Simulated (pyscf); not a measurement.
5 gas-phase steps of one pattern: four-centre exchange on the singlet surface, Al/Ga/In–F/Cl/Br/I, F/Cl/Br/I–H broken and Al/Ga/In–F/Cl/Br/I, F/Cl/Br/I–H formed. Structures and frequencies: ωB97X-D3(BJ)/def2-SVP in PySCF. Electronic energies in eV, between the relaxed ends of the descent from the saddle (adducts or complexes of the species named), with the reactant end as zero; ΔE‡ and ΔE at ωB97X-D3(BJ)/def2-TZVP. Rows were drawn at random from the steps of this pattern with a verified saddle, stable references and a bound adduct at one end at least.

| row | step | ΔE | ΔE‡ |
|---|---|---|---|
| 1 | HO–Ga(OH)–F + HCl → HO–Ga(OH)–Cl + HF | -0.41 | ? |
| 2 | HO–Ga(F)–F + HCl → HO–Ga(F)–Cl + HF | -0.40 | 0.16 |
| 3 | F–Ga(F)–F + HCl → HF + F–Ga(F)–Cl | -0.38 | 0.19 |
| 4 | Cl–Ga [singlet] + HF → F–Ga [singlet] + HCl | +0.32 | 0.47 |
| 5 | Cl–Ga(Cl)–Cl + HF → HCl + F–Ga(Cl)–Cl | +0.37 | 0.53 |

Problem. Fit ΔE‡ = a + b·ΔE to the other rows and predict row 1.

Solution. Over the 4 complete rows the means are -0.02 (ΔE) and 0.34 (ΔE‡); least squares gives b = 0.44 and a = 0.35 eV, with residuals of 0.02 eV (root mean square; largest 0.02, row 4). For row 1: 0.35 + 0.44 × (-0.41) = 0.17 eV, an extrapolation. The computed barrier is 0.13 eV, 0.04 under the line. The line follows these rows closely. The slope says little about where the saddles lie: rows 2 and 3 put Cl in place of F on gallium, rows 4 and 5 do the reverse, and any step and its own reverse are joined by a line of slope one half. Each barrier is that of the saddle found. Elements up to Kr have no core potential and no relativistic terms here.
